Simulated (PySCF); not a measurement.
Ligand series Mo(CO)5L. Gas-phase values, no solvent. One relaxed conformer stands for each flexible species; it need not be the lowest. Multiplicities are imposed; where one is given, others were not computed. Strings in code marks are SMILES.

The dipole moment from two functionals at the same geometries (BP86-D3(BJ)/def2-SVP), both in PySCF: PBE-D3(BJ)/def2-TZVP and B3LYP-D3(BJ)/def2-TZVP. B3LYP has the VWN-RPA correlation part, as in Gaussian. 

```tsv
species	PBE-D3(BJ)/def2-TZVP (D)	B3LYP-D3(BJ)/def2-TZVP (D)
L = N2	0.92	1.28
L = CS ([Mo(CO)5(CS)])	0.55	0.60
L = CNCH3	6.06	6.14
free ligand NCH	2.95	3.05
free ligand O(CH3)2 (`COC`)	1.11	1.21
free ligand S(CH3)2	1.51	1.51
```

Over these rows, drawn at random from the members with no instability flagged (it was tested for open shells, ions and some series alone), PBE minus B3LYP-D3(BJ): mean -0.12 D, from -0.35 D to 0.00 D.
